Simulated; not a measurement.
Structure relaxation of RuW

Method: DFT PBE, scalar-relativistic, plane waves, PAW. Cutoff 420 eV, Γ-centred k mesh, Gaussian smearing, no spin polarisation in the final step.

RuW was placed on the rock salt structure type (Fm-3m, No. 225), with Ru in place of Na, W in place of Cl, at a guessed volume.

```yaml
crystal:
  lattice:
    - [0.00000, 2.46187, 2.46187]
    - [2.46187, 0.00000, 2.46187]
    - [2.46187, 2.46187, 0.00000]
  atoms:
    - { symbol: Ru, position: [0.00000, 0.00000, 0.00000] }
    - { symbol: W, position: [0.50000, 0.50000, 0.50000] }
```

Cell and atoms relax at zero pressure; the relaxation can't lower the symmetry of the start. After a coarse first stage the cell is made exact in the group found at 0.06 Å.

The zero of energy is the elements' standard structures at the same level; no fitted shifts are applied.

Question: Describe the relaxed structure.

Answer: It keeps Fm-3m (No. 225). The result has the rock salt structure. Conventional cell: a = 5.131 Å. Ru has 6 W at 2.57 Å; around W lie 6 Ru at 2.57 Å.

```
Ru W
1.0
     0.00000    2.56538    2.56538
     2.56538    0.00000    2.56538
     2.56538    2.56538    0.00000
Ru W
1 1
Direct
  0.00000 0.00000 0.00000
  0.50000 0.50000 0.50000
```

Question: What are its volume, energy, density and gap?

Answer: The volume per atom is 16.88 Å³ and the density is 14.01 g/cm³. The energy over the elements is 0.97 eV/atom and the gap on the 18×18×18 mesh is 0 eV (a metal).

The final run used a 18×18×18 mesh on its 2-atom cell and 0.10 eV smearing. For metals, differences of a few meV/atom aren't resolved. Spin–orbit coupling is left out. A structure relaxed within its symmetry needn't be a true minimum. The steps took roughly 17 core-seconds in all.

Cost: 3 runs of about 0.28 core-minutes in all, on Intel Xeon 6975P-C (Granite Rapids) (shared hosts).